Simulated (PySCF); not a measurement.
Electric properties by functional and basis

Species: butylamine, C4H11N.
Numbering: `[CH3:1][CH2:2][CH2:3][CH2:4][NH2:5]` (hydrogens: H6, H7, H8 on C1; H9, H10 on C2; H11, H12 on C3; H13, H14 on C4; H15, H16 on N5)

Cartesian coordinates in Å at the PBE0-D3(BJ)/def2-SVP level; atoms count from 1:
```xyz
16
C4H11N angstrom
C      2.370   -0.215    0.050
C      0.933   -0.699   -0.051
C     -0.085    0.336    0.406
C     -1.527   -0.127    0.279
N     -2.443    0.881    0.775
H      2.628    0.056    1.086
H      3.084   -0.985   -0.280
H      2.535    0.680   -0.573
H      0.809   -1.618    0.549
H      0.713   -0.992   -1.093
H      0.098    0.616    1.457
H      0.049    1.264   -0.182
H     -1.709   -0.434   -0.775
H     -1.661   -1.042    0.884
H     -2.385    1.719    0.198
H     -3.406    0.558    0.704
```

PySCF, dipoles from the SCF density, polarisabilities from static response with core orbitals frozen. One conformer (not necessarily the lowest) at the PBE0-D3(BJ)/def2-SVP geometry, without solvent, vibrations or thermal averaging.

The anisotropy is √(½[(α1 − α2)² + (α2 − α3)² + (α3 − α1)²]).

```
              level  μ (D)  α (Å³)  anisotropy (Å³)
      LDA/def2-SVPD  1.257    9.64             2.58
      PBE/def2-SVPD  1.215    9.48             2.55
    B3LYP/def2-SVPD  1.257    9.19             2.35
     PBE0/def2-SVPD  1.254    9.10             2.35
BHandHLYP/def2-SVPD  1.294    8.85             2.19
CAM-B3LYP/def2-SVPD  1.297    9.04             2.22
  wB97X-D/def2-SVPD  1.288    9.03             2.22
  LC-wPBE/def2-SVPD  1.316    8.79             2.12
       HF/def2-SVPD  1.334    8.52             1.98
        PBE0/6-31G*  1.349    7.54             2.00
       PBE0/6-31+G*  1.421    8.41             1.85
      PBE0/def2-SVP  1.269    7.83             2.06
   PBE0/aug-cc-pVDZ  1.245    9.38             2.44
     PBE0/def2-TZVP  1.273    8.81             2.35
    PBE0/def2-TZVPD  1.237    9.33             2.45
```

The dipole runs from 1.21 D (PBE/def2-SVPD) to 1.42 D (PBE0/6-31+G*). No reference polarisability is at hand; against PBE0 in the largest diffuse basis at hand (def2-TZVPD) the other PBE0 rows deviate by 6-31G* -19%, 6-31+G* -10%, def2-SVP -16%, def2-SVPD -2%, aug-cc-pVDZ +1%, def2-TZVP -6%. In one basis (def2-SVPD) the functionals order the polarisability from HF (lowest) to LDA (highest), a spread of 13%. With PBE0 the polarisability is 8.06 Å³ without diffuse functions (mean of 6-31G*, def2-SVP and def2-TZVP) and 9.05 Å³ with them (mean of 6-31+G*, def2-SVPD, aug-cc-pVDZ and def2-TZVPD).

Run times: 15 timed runs behind this (inputs of 16 atoms) took 7.2 to 64 s of wall time each (median 38 s), on one thread of Arm Neoverse V1 or Intel Xeon 6975P-C (where recorded). Among them: TDDFT PBE0/6-31G*, 7.2 s; TDDFT HF/def2-SVPD, 11 s; TDDFT PBE0/def2-TZVPD, 30 s; TDDFT LDA/def2-SVPD, 38 s; TDDFT BHandHLYP/def2-SVPD, 42 s; TDDFT PBE/def2-SVPD, 64 s. This isn't a like-for-like benchmark. Some hosts were shared with other jobs.
